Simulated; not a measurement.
Input (PBE/def2-SVP):

Input:
```yaml
crystal:
  periodic: [false, false, false]
  atoms:
    - {symbol: F, position_ang: [-0.02225252, 1.11779558, -0.29098290]}
    - {symbol: O, position_ang: [0.18529947, -0.00260891, 0.50398691]}
    - {symbol: F, position_ang: [-0.07464433, -1.11750055, -0.28329124]}
    - {symbol: H, position_ang: [-0.61032413, 0.01821598, 1.13657204]}
basis:
  gaussian:
    orbitals: def2-SVP
hamiltonian:
  xc: {name: PBE}
total_charge: 1
output: {forces: true}
```

Output:

```
WARN dft: RAYON_NUM_THREADS=1 ignored (pool sized by the plan → 1); use --threads N
Functional definition: PBE
integrals: 0.01 GiB planned
497 factors; their error is unknown
mean field: 0.08 GiB planned
mean field evaluation 1: about -7462.4776 eV, gradient 5.0e1 eV
mean field evaluation 2: about -7456.5220 eV, gradient 8.0e1 eV
mean field evaluation 4: about -7466.3282 eV, gradient 1.6e0 eV
mean field evaluation 8: about -7466.3012 eV, gradient 1.1e-2 eV
mean field -7466.30117929 eV, -274.3815074983 hartree, gradient 1.7e-5 eV, S^2 0.000000; 0 other end points of the search recorded, 0 dependent functions left out
the calculation of the forces begins
reference -7466.30118892 eV, -274.3815078521 hartree; 13, 13 occupied and 34, 34 virtual orbitals, 497 factors
Total energy: -7466.30118892 eV, -274.3815078521 hartree
Atom 0 at    -0.022253     1.117796    -0.290983 Å, force    -0.084312     0.608961    -0.224241 eV/Å
Atom 1 at     0.185299    -0.002609     0.503987 Å, force     0.604599    -0.013532     0.185755 eV/Å
Atom 2 at    -0.074644    -1.117501    -0.283291 Å, force    -0.112786    -0.605870    -0.220061 eV/Å
Atom 3 at    -0.610324     0.018216     1.136572 Å, force    -0.407501     0.010441     0.258547 eV/Å
Dipole moment:    -0.297063     0.008880     0.557296 e Å
```

The dipole moment of an ion depends on the origin.
